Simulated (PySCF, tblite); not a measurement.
# CNOS+: diradical character, part 3 of 4

tblite 0.8.0 and PySCF 2.14.0. Atoms count from 0. Earlier steps stand in the parts before.

## 15. Diradical character: HF/def2-TZVP, geometry of multiplicity 1

What the job is given:

```
{"job": {"kind": "bs", "xc": "HF", "basis": "def2-TZVP", "rks": true, "grid": 1}, "charge": 1, "high_spin_multiplicity": 3}
S      2.039444     0.044124    -0.519879
N      0.514804     0.011591    -0.301056
C     -0.701920    -0.011824    -0.128598
O     -1.831959    -0.034345     0.032127
```

Method: HF/def2-TZVP high-spin, broken-symmetry and restricted single points, gas phase.

The program printed:

```text
high-spin state, multiplicity 3
final grid: 45160 points
cycle   1  E = -564.2150590478  dE =  1.501e+00  |g| = 6.296e-01  |ddm| = 1.581e+00
cycle   2  E = -564.3066248219  dE = -9.157e-02  |g| = 5.990e-01  |ddm| = 6.922e-01
cycle   3  E = -564.4400011618  dE = -1.334e-01  |g| = 8.629e-02  |ddm| = 2.877e-01
cycle   4  E = -564.4464422986  dE = -6.441e-03  |g| = 3.849e-02  |ddm| = 1.020e-01
cycle   5  E = -564.4488025445  dE = -2.360e-03  |g| = 2.104e-02  |ddm| = 5.988e-02
cycle   6  E = -564.4495328499  dE = -7.303e-04  |g| = 1.037e-02  |ddm| = 3.310e-02
cycle   7  E = -564.4497818059  dE = -2.490e-04  |g| = 5.059e-03  |ddm| = 2.077e-02
cycle   8  E = -564.4498391594  dE = -5.735e-05  |g| = 2.559e-03  |ddm| = 1.028e-02
cycle   9  E = -564.4498512424  dE = -1.208e-05  |g| = 1.582e-03  |ddm| = 3.967e-03
cycle  10  E = -564.4498589353  dE = -7.693e-06  |g| = 1.073e-03  |ddm| = 3.405e-03
cycle  11  E = -564.4498642657  dE = -5.330e-06  |g| = 4.883e-04  |ddm| = 3.852e-03
cycle  12  E = -564.4498654330  dE = -1.167e-06  |g| = 2.098e-04  |ddm| = 2.149e-03
cycle  13  E = -564.4498655545  dE = -1.214e-07  |g| = 1.209e-04  |ddm| = 5.536e-04
cycle  14  E = -564.4498655854  dE = -3.088e-08  |g| = 6.285e-05  |ddm| = 2.473e-04
cycle  15  E = -564.4498655943  dE = -8.903e-09  |g| = 2.405e-05  |ddm| = 1.378e-04
converged SCF energy = -564.4498655943

broken-symmetry state, M_S = 0, start: spins of the second site flipped
final grid: 21800 points
cycle   1  E = -564.4313065582  dE = -1.424e-02  |g| = 5.122e-02  |ddm| = 1.004e-01
cycle   2  E = -564.4339084859  dE = -2.602e-03  |g| = 2.367e-02  |ddm| = 4.080e-02
cycle   3  E = -564.4347034083  dE = -7.949e-04  |g| = 8.511e-03  |ddm| = 3.335e-02
cycle   4  E = -564.4347679248  dE = -6.452e-05  |g| = 5.357e-03  |ddm| = 6.073e-03
cycle   5  E = -564.4348334698  dE = -6.555e-05  |g| = 2.777e-03  |ddm| = 8.753e-03
cycle   6  E = -564.4348577794  dE = -2.431e-05  |g| = 1.578e-03  |ddm| = 6.262e-03
cycle   7  E = -564.4348640471  dE = -6.268e-06  |g| = 4.819e-04  |ddm| = 3.861e-03
cycle   8  E = -564.4348646696  dE = -6.226e-07  |g| = 2.448e-04  |ddm| = 1.105e-03
cycle   9  E = -564.4348647897  dE = -1.200e-07  |g| = 8.931e-05  |ddm| = 4.819e-04
cycle  10  E = -564.4348648093  dE = -1.969e-08  |g| = 4.491e-05  |ddm| = 1.794e-04
cycle  11  E = -564.4348648126  dE = -3.304e-09  |g| = 1.238e-05  |ddm| = 8.239e-05
converged SCF energy = -564.4348648126

<S^2> high spin = 2.0587, broken symmetry = 1.0521
E(HS) - E(BS) = -3292.29 cm-1
J_noodleman = 3292.29 cm-1
J_unprojected = 1646.15 cm-1
J_yamaguchi = 3270.64 cm-1

restricted closed-shell singlet
final grid: 21800 points
cycle   1  E = -564.3834392443  dE = -7.559e-03  |g| = 4.458e-02  |ddm| = 1.257e-01
cycle   2  E = -564.3848956474  dE = -1.456e-03  |g| = 2.292e-02  |ddm| = 5.011e-02
cycle   3  E = -564.3854569987  dE = -5.614e-04  |g| = 1.880e-02  |ddm| = 3.496e-02
cycle   4  E = -564.3856912936  dE = -2.343e-04  |g| = 6.485e-03  |ddm| = 2.524e-02
cycle   5  E = -564.3857413269  dE = -5.003e-05  |g| = 3.050e-03  |ddm| = 1.461e-02
cycle   6  E = -564.3857476118  dE = -6.285e-06  |g| = 1.027e-03  |ddm| = 4.386e-03
cycle   7  E = -564.3857485311  dE = -9.193e-07  |g| = 2.650e-04  |ddm| = 1.831e-03
cycle   8  E = -564.3857485940  dE = -6.284e-08  |g| = 1.050e-04  |ddm| = 3.873e-04
cycle   9  E = -564.3857486039  dE = -9.899e-09  |g| = 1.892e-05  |ddm| = 1.975e-04
converged SCF energy = -564.3857486039
```

Run time: 2.1 s. Hardware: 1 thread of Arm Neoverse V2, shared host; peak memory 0.45 GiB.

From this job:

| quantity | value |
| --- | --- |
| J (Yamaguchi) | 3271 cm⁻¹ |
| low less high spin, projected | 19.3 kcal/mol |
| closed shell less high spin (no spin gap: the broken-symmetry state lies far lower) | 40.2 kcal/mol |

## 16. Diradical character: PBE/def2-TZVP, geometry of multiplicity 1

What the job is given:

```
{"job": {"kind": "bs", "xc": "PBE", "basis": "def2-TZVP", "rks": true, "grid": 1}, "charge": 1, "high_spin_multiplicity": 3}
S      2.039444     0.044124    -0.519879
N      0.514804     0.011591    -0.301056
C     -0.701920    -0.011824    -0.128598
O     -1.831959    -0.034345     0.032127
```

With the program's defaults for keys left out, this is: PBE/def2-TZVP high-spin, broken-symmetry and restricted single points, gas phase.

The program printed:

```text
high-spin state, multiplicity 3
final grid: 21800 points
cycle   1  E = -565.5975131881  dE = -1.812e-02  |g| = 2.897e-01  |ddm| = 5.043e-01
cycle   2  E = -565.3927654676  dE =  2.047e-01  |g| = 7.713e-01  |ddm| = 5.469e-01
cycle   3  E = -565.6317195936  dE = -2.390e-01  |g| = 8.479e-02  |ddm| = 3.825e-01
cycle   4  E = -565.6322674843  dE = -5.479e-04  |g| = 7.269e-02  |ddm| = 7.194e-02
cycle   5  E = -565.6344843906  dE = -2.217e-03  |g| = 1.517e-02  |ddm| = 4.235e-02
cycle   6  E = -565.6345358747  dE = -5.148e-05  |g| = 9.630e-03  |ddm| = 1.406e-02
cycle   7  E = -565.6345969701  dE = -6.110e-05  |g| = 1.297e-03  |ddm| = 7.649e-03
cycle   8  E = -565.6345978582  dE = -8.881e-07  |g| = 5.779e-04  |ddm| = 1.522e-03
cycle   9  E = -565.6345980584  dE = -2.002e-07  |g| = 1.569e-04  |ddm| = 4.958e-04
cycle  10  E = -565.6345980709  dE = -1.243e-08  |g| = 4.314e-05  |ddm| = 1.179e-04
cycle  11  E = -565.6345980720  dE = -1.159e-09  |g| = 7.158e-06  |ddm| = 4.092e-05
converged SCF energy = -565.6345980720

broken-symmetry state, M_S = 0, start: spins of the second site flipped
final grid: 21800 points
cycle   1  E = -565.6257884081  dE = -2.527e-03  |g| = 2.260e-02  |ddm| = 6.284e-02
cycle   2  E = -565.6235338130  dE =  2.255e-03  |g| = 6.949e-02  |ddm| = 5.964e-02
cycle   3  E = -565.6260995746  dE = -2.566e-03  |g| = 5.470e-03  |ddm| = 4.479e-02
cycle   4  E = -565.6260688466  dE =  3.073e-05  |g| = 1.008e-02  |ddm| = 7.529e-03
cycle   5  E = -565.6261110611  dE = -4.221e-05  |g| = 1.805e-03  |ddm| = 5.416e-03
cycle   6  E = -565.6261121829  dE = -1.122e-06  |g| = 7.594e-04  |ddm| = 1.468e-03
cycle   7  E = -565.6261125240  dE = -3.411e-07  |g| = 1.428e-04  |ddm| = 5.891e-04
cycle   8  E = -565.6261125316  dE = -7.631e-09  |g| = 5.877e-05  |ddm| = 1.277e-04
converged SCF energy = -565.6261125316

<S^2> high spin = 2.0044, broken symmetry = 1.0056
E(HS) - E(BS) = -1862.36 cm-1
J_noodleman = 1862.36 cm-1
J_unprojected = 931.18 cm-1
J_yamaguchi = 1864.56 cm-1

restricted closed-shell singlet
final grid: 21800 points
cycle   1  E = -565.5872038512  dE =  5.656e-03  |g| = 1.908e-01  |ddm| = 1.790e+00
cycle   2  E = -565.5831323159  dE =  4.072e-03  |g| = 2.178e-01  |ddm| = 1.794e+00
cycle   3  E = -565.5916675598  dE = -8.535e-03  |g| = 1.504e-01  |ddm| = 1.675e-01
cycle   4  E = -565.5944827148  dE = -2.815e-03  |g| = 1.002e-01  |ddm| = 1.776e+00
cycle   5  E = -565.5938076099  dE =  6.751e-04  |g| = 1.152e-01  |ddm| = 1.778e+00
cycle   6  E = -565.5946713783  dE = -8.638e-04  |g| = 9.990e-02  |ddm| = 2.800e-02
cycle   7  E = -565.5903909649  dE =  4.280e-03  |g| = 1.559e-01  |ddm| = 1.780e+00
cycle   8  E = -565.5903747584  dE =  1.621e-05  |g| = 1.561e-01  |ddm| = 1.556e-04
cycle   9  E = -565.5947215046  dE = -4.347e-03  |g| = 9.732e-02  |ddm| = 4.976e-02
cycle  10  E = -565.5905482223  dE =  4.173e-03  |g| = 1.539e-01  |ddm| = 1.780e+00
cycle  11  E = -565.5901929659  dE =  3.553e-04  |g| = 1.579e-01  |ddm| = 3.550e-03
cycle  12  E = -565.5888631537  dE =  1.330e-03  |g| = 1.718e-01  |ddm| = 1.167e-02
cycle  13  E = -565.5907147227  dE = -1.852e-03  |g| = 1.518e-01  |ddm| = 1.785e+00
cycle  14  E = -565.5908236716  dE = -1.089e-04  |g| = 1.507e-01  |ddm| = 6.456e-03
cycle  15  E = -565.5908431849  dE = -1.951e-05  |g| = 1.505e-01  |ddm| = 1.105e-03
cycle  16  E = -565.5915714395  dE = -7.283e-04  |g| = 1.418e-01  |ddm| = 7.690e-03
cycle  17  E = -565.5921584177  dE = -5.870e-04  |g| = 1.346e-01  |ddm| = 1.130e-02
cycle  18  E = -565.5927831399  dE = -6.247e-04  |g| = 1.269e-01  |ddm| = 1.781e+00
cycle  19  E = -565.5928916573  dE = -1.085e-04  |g| = 1.252e-01  |ddm| = 9.387e-03
cycle  20  E = -565.5913240444  dE =  1.568e-03  |g| = 1.451e-01  |ddm| = 1.829e-02
cycle  21  E = -565.5889435606  dE =  2.380e-03  |g| = 1.713e-01  |ddm| = 2.211e-02
cycle  22  E = -565.5947046655  dE = -5.761e-03  |g| = 9.714e-02  |ddm| = 6.514e-02
cycle  23  E = -565.5893204527  dE =  5.384e-03  |g| = 1.674e-01  |ddm| = 1.781e+00
cycle  24  E = -565.5900241082  dE = -7.037e-04  |g| = 1.600e-01  |ddm| = 6.227e-03
cycle  25  E = -565.5898482925  dE =  1.758e-04  |g| = 1.619e-01  |ddm| = 1.072e-02
cycle  26  E = -565.5889634297  dE =  8.849e-04  |g| = 1.709e-01  |ddm| = 9.727e-03
cycle  27  E = -565.5888207771  dE =  1.427e-04  |g| = 1.724e-01  |ddm| = 1.313e-03
cycle  28  E = -565.5935717633  dE = -4.751e-03  |g| = 1.156e-01  |ddm| = 5.681e-02
cycle  29  E = -565.5928348800  dE =  7.369e-04  |g| = 1.249e-01  |ddm| = 1.779e+00
cycle  30  E = -565.5880890555  dE =  4.746e-03  |g| = 1.792e-01  |ddm| = 4.958e-02
cycle  31  E = -565.5902669740  dE = -2.178e-03  |g| = 1.571e-01  |ddm| = 1.986e-02
cycle  32  E = -565.5910808203  dE = -8.138e-04  |g| = 1.479e-01  |ddm| = 1.784e+00
cycle  33  E = -565.5894323249  dE =  1.648e-03  |g| = 1.664e-01  |ddm| = 2.030e-02
cycle  34  E = -565.5897527591  dE = -3.204e-04  |g| = 1.630e-01  |ddm| = 2.926e-03
cycle  35  E = -565.5892967757  dE =  4.560e-04  |g| = 1.676e-01  |ddm| = 7.503e-03
SCF not converged, last energy = -565.5892967757
restart with level shift 0.3
final grid: 21800 points
cycle   1  E = -565.5967524100  dE = -3.892e-03  |g| = 3.194e-02  |ddm| = 9.611e-02
cycle   2  E = -565.5970800741  dE = -3.277e-04  |g| = 2.850e-02  |ddm| = 3.934e-02
cycle   3  E = -565.5973428152  dE = -2.627e-04  |g| = 6.654e-03  |ddm| = 2.133e-02
cycle   4  E = -565.5973774556  dE = -3.464e-05  |g| = 5.374e-03  |ddm| = 9.260e-03
cycle   5  E = -565.5973922642  dE = -1.481e-05  |g| = 1.936e-03  |ddm| = 5.759e-03
cycle   6  E = -565.5973962398  dE = -3.976e-06  |g| = 1.226e-03  |ddm| = 3.475e-03
cycle   7  E = -565.5973976125  dE = -1.373e-06  |g| = 8.614e-04  |ddm| = 1.757e-03
cycle   8  E = -565.5973981482  dE = -5.357e-07  |g| = 5.473e-04  |ddm| = 1.033e-03
cycle   9  E = -565.5973983500  dE = -2.018e-07  |g| = 3.378e-04  |ddm| = 6.014e-04
cycle  10  E = -565.5973984209  dE = -7.096e-08  |g| = 2.439e-04  |ddm| = 3.744e-04
cycle  11  E = -565.5973984516  dE = -3.066e-08  |g| = 1.649e-04  |ddm| = 2.244e-04
cycle  12  E = -565.5973984639  dE = -1.234e-08  |g| = 1.160e-04  |ddm| = 1.378e-04
cycle  13  E = -565.5973984692  dE = -5.232e-09  |g| = 8.038e-05  |ddm| = 8.624e-05
level shift removed, Fock matrix diagonalised once more
converged SCF energy = -565.5973984692
```

It took 16 s on 1 thread of Arm Neoverse V2, shared host; peak memory 0.45 GiB.

Key values:

| quantity | value |
| --- | --- |
| J (Yamaguchi) | 1865 cm⁻¹ |
| low less high spin, projected | 10.7 kcal/mol |
| closed shell less high spin (no spin gap: the broken-symmetry state lies far lower) | 23.3 kcal/mol |

## 17. Diradical character: M06/def2-TZVP, geometry of multiplicity 1

What the job is given:

```
{"job": {"kind": "bs", "xc": "M06", "basis": "def2-TZVP", "rks": true, "grid": 2}, "charge": 1, "high_spin_multiplicity": 3}
S      2.039444     0.044124    -0.519879
N      0.514804     0.011591    -0.301056
C     -0.701920    -0.011824    -0.128598
O     -1.831959    -0.034345     0.032127
```

Method: M06/def2-TZVP high-spin, broken-symmetry and restricted single points, gas phase.

The program printed:

```text
high-spin state, multiplicity 3
final grid: 45160 points
cycle   1  E = -565.8644947610  dE = -3.904e-02  |g| = 9.422e-02  |ddm| = 5.216e-01
cycle   2  E = -565.8604189730  dE =  4.076e-03  |g| = 1.483e-01  |ddm| = 1.533e-01
cycle   3  E = -565.8680840151  dE = -7.665e-03  |g| = 3.923e-02  |ddm| = 7.665e-02
cycle   4  E = -565.8685851866  dE = -5.012e-04  |g| = 1.278e-02  |ddm| = 2.443e-02
cycle   5  E = -565.8686463399  dE = -6.115e-05  |g| = 4.944e-03  |ddm| = 8.816e-03
cycle   6  E = -565.8686605103  dE = -1.417e-05  |g| = 1.675e-03  |ddm| = 6.528e-03
cycle   7  E = -565.8686615354  dE = -1.025e-06  |g| = 1.353e-03  |ddm| = 2.346e-03
cycle   8  E = -565.8686626378  dE = -1.102e-06  |g| = 2.523e-04  |ddm| = 1.110e-03
cycle   9  E = -565.8686627231  dE = -8.523e-08  |g| = 8.110e-05  |ddm| = 4.524e-04
cycle  10  E = -565.8686627303  dE = -7.194e-09  |g| = 3.554e-05  |ddm| = 1.437e-04
converged SCF energy = -565.8686627303

broken-symmetry state, M_S = 0, start: spins of the second site flipped
final grid: 45160 points
cycle   1  E = -565.8545319096  dE = -1.794e-03  |g| = 1.497e-02  |ddm| = 5.577e-02
cycle   2  E = -565.8543997854  dE =  1.321e-04  |g| = 2.411e-02  |ddm| = 2.478e-02
cycle   3  E = -565.8546691150  dE = -2.693e-04  |g| = 3.514e-03  |ddm| = 1.574e-02
cycle   4  E = -565.8546750358  dE = -5.921e-06  |g| = 2.330e-03  |ddm| = 3.345e-03
cycle   5  E = -565.8546769299  dE = -1.894e-06  |g| = 6.943e-04  |ddm| = 1.322e-03
cycle   6  E = -565.8546771746  dE = -2.447e-07  |g| = 1.627e-04  |ddm| = 5.043e-04
cycle   7  E = -565.8546771990  dE = -2.440e-08  |g| = 4.107e-05  |ddm| = 2.379e-04
cycle   8  E = -565.8546772000  dE = -9.743e-10  |g| = 1.916e-05  |ddm| = 4.510e-05
converged SCF energy = -565.8546772000

<S^2> high spin = 2.0072, broken symmetry = 1.0042
E(HS) - E(BS) = -3069.47 cm-1
J_noodleman = 3069.47 cm-1
J_unprojected = 1534.73 cm-1
J_yamaguchi = 3060.44 cm-1

restricted closed-shell singlet
final grid: 45160 points
cycle   1  E = -565.8334199400  dE = -4.088e-03  |g| = 5.332e-02  |ddm| = 1.480e-01
cycle   2  E = -565.8317169506  dE =  1.703e-03  |g| = 9.970e-02  |ddm| = 8.586e-02
cycle   3  E = -565.8340374355  dE = -2.320e-03  |g| = 9.063e-03  |ddm| = 6.245e-02
cycle   4  E = -565.8340528609  dE = -1.543e-05  |g| = 5.347e-03  |ddm| = 6.990e-03
cycle   5  E = -565.8340572125  dE = -4.352e-06  |g| = 1.836e-03  |ddm| = 2.679e-03
cycle   6  E = -565.8340576992  dE = -4.866e-07  |g| = 8.365e-04  |ddm| = 1.195e-03
cycle   7  E = -565.8340578922  dE = -1.930e-07  |g| = 1.878e-04  |ddm| = 6.910e-04
cycle   8  E = -565.8340578999  dE = -7.692e-09  |g| = 1.815e-05  |ddm| = 1.308e-04
converged SCF energy = -565.8340578999
```

Wall time 14 s (1 thread of Arm Neoverse V2, shared host); peak memory 0.46 GiB.

From this job:

| quantity | value |
| --- | --- |
| J (Yamaguchi) | 3060 cm⁻¹ |
| low less high spin, projected | 17.6 kcal/mol |
| closed shell less high spin (no spin gap: the broken-symmetry state lies far lower) | 21.7 kcal/mol |

## 18. Diradical character: CASSCF and SC-NEVPT2/def2-TZVP (2,2) in n-hexane, geometry of multiplicity 1

What the job is given:

```
{"job": {"kind": "cas", "basis": "def2-TZVP", "active": "natural", "max": 4, "xc": "PBE", "solvent": "n-hexane", "thr": 0.05}, "charge": 1, "high_spin_multiplicity": 3}
S      2.039444     0.044124    -0.519879
N      0.514804     0.011591    -0.301056
C     -0.701920    -0.011824    -0.128598
O     -1.831959    -0.034345     0.032127
```

Level: CASSCF and SC-NEVPT2/def2-TZVP spin states, IEF-PCM n-hexane.

The program printed:

```text
start orbitals: natural orbitals of the high-spin PBE determinant (converged)
active space: 2 electrons in 2 orbitals, 17 closed; orbitals optimised for multiplicities 3 1
macro   0  E = -564.4140962635  dE =  0.000e+00  |g| = 1.481e+00
macro   1  E = -564.4602395579  dE = -4.614e-02  |g| = 2.265e-01
macro   2  E = -564.4647884291  dE = -4.549e-03  |g| = 1.982e-01
macro   3  E = -564.4664567758  dE = -1.668e-03  |g| = 9.015e-02
macro   4  E = -564.4668587613  dE = -4.020e-04  |g| = 2.354e-02
macro   5  E = -564.4669438758  dE = -8.511e-05  |g| = 1.921e-02
macro   6  E = -564.4669571103  dE = -1.323e-05  |g| = 5.359e-03
macro   7  E = -564.4669587236  dE = -1.613e-06  |g| = 1.110e-03
macro   8  E = -564.4669588216  dE = -9.802e-08  |g| = 5.454e-04
macro   9  E = -564.4669588367  dE = -1.508e-08  |g| = 1.255e-04
CASSCF converged, mean energy = -564.4669588367
2S+1 = 3  root 0  E(CAS) = -564.48621423  E(NEVPT2) = -565.18060235  occupations 1.000 1.000
2S+1 = 1  root 0  E(CAS) = -564.44770344  E(NEVPT2) = -565.15045757  occupations 1.000 1.000
2S+1 = 1  root 1  E(CAS) = -564.44357759  E(NEVPT2) = -565.14919026  occupations 1.000 1.000
2S+1 = 1  root 2  E(CAS) = -564.40506679  E(NEVPT2) = -565.11327375  occupations 1.000 1.000
D(spin-spin) = 0.4259 cm-1, E/D = 0.000
D(spin-orbit) = 9.1529 cm-1, D(total) = 9.5788 cm-1, E/D = 0.000
```

Wall time 4.3 s (1 thread of Arm Neoverse V2, shared host); peak memory 0.46 GiB.

The solvent's field is frozen at that of the high-spin determinant; only differences between these total energies have meaning.

In short:

| quantity | value |
| --- | --- |
| J (CASSCF) | 4226 cm⁻¹ |
| J (NEVPT2) | 3308 cm⁻¹ |
| low less high spin (NEVPT2) | 18.9 kcal/mol |
| diradical index y0 | 1.00 |
| zero-field D | 9.579 cm⁻¹ |

## 19. Diradical character: M06/x2c-SVPall, X2C, geometry of multiplicity 1

What the job is given:

```
{"job": {"kind": "bs", "xc": "M06", "basis": "x2c-SVPall", "rks": true, "grid": 2, "x2c": true}, "charge": 1, "high_spin_multiplicity": 3}
S      2.039444     0.044124    -0.519879
N      0.514804     0.011591    -0.301056
C     -0.701920    -0.011824    -0.128598
O     -1.831959    -0.034345     0.032127
```

Method: M06/x2c-SVPall high-spin, broken-symmetry and restricted single points, scalar X2C, gas phase.

The program printed:

```text
high-spin state, multiplicity 3
coarse grid: 21800 points
cycle   1  E = -566.5728201868  dE =  1.299e+00  |g| = 5.297e-01  |ddm| = 2.056e+00
cycle   2  E = -565.8194480514  dE =  7.534e-01  |g| = 1.440e+00  |ddm| = 1.315e+00
cycle   3  E = -566.7039099916  dE = -8.845e-01  |g| = 7.282e-02  |ddm| = 9.594e-01
cycle   4  E = -566.7053590624  dE = -1.449e-03  |g| = 5.273e-02  |ddm| = 1.175e-01
cycle   5  E = -566.7067178890  dE = -1.359e-03  |g| = 1.301e-02  |ddm| = 5.467e-02
cycle   6  E = -566.7068150075  dE = -9.712e-05  |g| = 3.202e-03  |ddm| = 1.546e-02
cycle   7  E = -566.7068283664  dE = -1.336e-05  |g| = 1.125e-03  |ddm| = 6.070e-03
cycle   8  E = -566.7068293033  dE = -9.369e-07  |g| = 1.112e-03  |ddm| = 2.178e-03
final grid: 45160 points
cycle   9  E = -566.7075456736  dE =  4.937e-08  |g| = 1.523e-03  |ddm| = 2.700e-03
cycle  10  E = -566.7075422625  dE =  3.411e-06  |g| = 3.168e-03  |ddm| = 3.471e-03
cycle  11  E = -566.7075468242  dE = -4.562e-06  |g| = 2.916e-04  |ddm| = 2.242e-03
cycle  12  E = -566.7075468686  dE = -4.442e-08  |g| = 8.986e-05  |ddm| = 2.897e-04
cycle  13  E = -566.7075468776  dE = -9.017e-09  |g| = 5.778e-05  |ddm| = 1.726e-04
converged SCF energy = -566.7075468776

broken-symmetry state, M_S = 0, start: spins of the second site flipped
final grid: 45160 points
cycle   1  E = -566.6933599925  dE = -1.375e-03  |g| = 1.308e-02  |ddm| = 6.108e-02
cycle   2  E = -566.6932451106  dE =  1.149e-04  |g| = 2.127e-02  |ddm| = 2.744e-02
cycle   3  E = -566.6934701694  dE = -2.251e-04  |g| = 2.860e-03  |ddm| = 1.877e-02
cycle   4  E = -566.6934744662  dE = -4.297e-06  |g| = 2.265e-03  |ddm| = 3.954e-03
cycle   5  E = -566.6934765505  dE = -2.084e-06  |g| = 4.431e-04  |ddm| = 1.776e-03
cycle   6  E = -566.6934767268  dE = -1.764e-07  |g| = 1.410e-04  |ddm| = 7.145e-04
cycle   7  E = -566.6934767443  dE = -1.744e-08  |g| = 2.879e-05  |ddm| = 2.547e-04
cycle   8  E = -566.6934767446  dE = -3.554e-10  |g| = 1.234e-05  |ddm| = 3.849e-05
converged SCF energy = -566.6934767446

<S^2> high spin = 2.0063, broken symmetry = 1.0032
E(HS) - E(BS) = -3088.04 cm-1
J_noodleman = 3088.04 cm-1
J_unprojected = 1544.02 cm-1
J_yamaguchi = 3078.38 cm-1

restricted closed-shell singlet
final grid: 45160 points
cycle   1  E = -566.6719027063  dE = -2.639e-03  |g| = 4.779e-02  |ddm| = 1.553e-01
cycle   2  E = -566.6704709141  dE =  1.432e-03  |g| = 8.867e-02  |ddm| = 1.044e-01
cycle   3  E = -566.6724404639  dE = -1.970e-03  |g| = 7.477e-03  |ddm| = 7.582e-02
cycle   4  E = -566.6724511797  dE = -1.072e-05  |g| = 4.808e-03  |ddm| = 7.771e-03
cycle   5  E = -566.6724553555  dE = -4.176e-06  |g| = 1.172e-03  |ddm| = 3.597e-03
cycle   6  E = -566.6724556021  dE = -2.466e-07  |g| = 5.533e-04  |ddm| = 1.355e-03
cycle   7  E = -566.6724556947  dE = -9.262e-08  |g| = 7.183e-05  |ddm| = 5.801e-04
cycle   8  E = -566.6724556964  dE = -1.625e-09  |g| = 1.390e-05  |ddm| = 1.246e-04
converged SCF energy = -566.6724556964
```

Wall time 5 s (1 thread of Arm Neoverse V2, shared host); peak memory 0.46 GiB.

From this job:

| quantity | value |
| --- | --- |
| J (Yamaguchi) | 3078 cm⁻¹ |
| low less high spin, projected | 17.7 kcal/mol |
| closed shell less high spin (no spin gap: the broken-symmetry state lies far lower) | 22.0 kcal/mol |

(Part 3 of 4 ends here.)
